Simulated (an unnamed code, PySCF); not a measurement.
Species: C2H4N, charge -1, multiplicity 1. It need not be the lowest isomer of its formula. Whether it binds its extra electron was not tested at this geometry. 
Structure (B3LYP-D3(BJ)/def2-TZVP (unnamed code) minimum search):
```
C
H 1 1.0952
H 1 1.0990 2 111.06
N 1 1.4764 2 115.18 3 134.32
H 4 1.0256 1 105.71 2 -142.61
C 1 1.5045 2 120.06 3 -153.26
H 6 1.1126 1 106.11 2 154.57
```
Charge -1, spin multiplicity 1.

Total electronic energies in hartree. Valence correlation only, unless marked. No spin-orbit coupling. Non-relativistic. CBS marks a two-point X^-3 extrapolation of the correlation energy; Hartree-Fock from the larger set. The bracket is a focal-point correction in the basis named.

```csv
level,program,energy (Eh)
HF/aug-cc-pVDZ,unnamed code,-132.37715
HF-D3(BJ)/def2-TZVPD,PySCF + dftd3,-132.44048
RI-HF/aug-cc-pVTZ,unnamed code,-132.40616
PBE/def2-TZVPD,unnamed code,-133.13529
PBE-D3(BJ)/def2-TZVPD,unnamed code + dftd3,-133.13873
BLYP-D4/def2-TZVPD,unnamed code + dftd4,-133.25885
BLYP/def2-TZVPD,unnamed code,-133.24919
TPSS/def2-TZVPD,PySCF,-133.32932
r2SCAN-D4/def2-TZVPD,unnamed code + dftd4,-133.22162
PBE0-D3(BJ)/def2-TZVPD,unnamed code + dftd3,-133.14348
PBE0/def2-TZVP,unnamed code,-133.13526
BHLYP-D3(BJ)/def2-TZVPD,unnamed code + dftd3,-133.21229
r2SCANh/def2-TZVPD,unnamed code,-133.21280
M06-2X/def2-TZVPD,PySCF,-133.24244
LC-wPBE-D4/def2-TZVPD,unnamed code + dftd4,-133.21850
LC-wPBE/def2-TZVPD,unnamed code,-133.21401
RPA@PBE/cc-pVTZ,unnamed code,-133.27814
MP2/STO-3G,unnamed code,-130.71017
MP2/6-31G,unnamed code,-132.54902
MP2/aug-cc-pVDZ,unnamed code,-132.86458
MP2/cc-pwCVTZ,unnamed code,-132.97079
CCSD/6-31G*,unnamed code,-132.78786
"RI-MP2/CBS(aug-cc-pVTZ,aug-cc-pVQZ)+[CCSD(T)-MP2]/aug-cc-pVTZ",unnamed code,-133.0920
```

Totals of different functionals don't rank their quality; only differences between species are comparable.
